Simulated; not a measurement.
A trace of molecular dynamics of CH2O3 (6 atoms, charge 0, multiplicity 1).

The calculation used RKS B3LYP-D4/def2-mTZVP.

```yaml
ensemble: NVE (Milne-controlled integrator)
starting_velocities_drawn_for: 1000 K
seed: 119406
```

```
time (fs)    T (K)  potential energy less start (eV)  conserved less start (meV/atom)
      0.0     1000                             0.000                             0.00
      4.0     1043                             0.340                            60.36
      8.0      222                             0.534                            22.00
     12.0     3654                             0.874                           374.30
     16.0     1449                             1.201                           238.93
     20.0     1359                             4.080                           710.86
     24.0     4373                             7.036                          1463.27
     28.0    80527                             7.721                          8139.92
     32.0    61723                             8.000                          6566.00
     36.0    12480                             9.586                          2586.92
     40.0    78108                             9.307                          8195.87
     44.0    96752                            25.780                         12547.82
     48.0   142349                            13.377                         14410.10
     52.0  1248930                            13.970                        109866.62
     56.0  1151884                            14.797                        101641.75
     60.0   168317                            15.396                         16984.21
     64.0  1244358                            15.587                        109742.16
     68.0  1149095                            15.560                        101528.53
     72.0   169606                            15.720                         17149.29
     76.0  1241238                            16.645                        109649.56
     80.0  1145276                            16.723                        101393.20
```

**Question.** Can this run be trusted? Judge the integration.

**Answer.** The conserved energy changed by up to 160000 meV per atom, so the integration failed: the time step of 2 fs is too long for the fastest motions that this run met, and the later frames carry no physical meaning.

Run time: 76 s on 1 thread of Arm Neoverse V1 (shared host), peak memory 0.16 GiB.
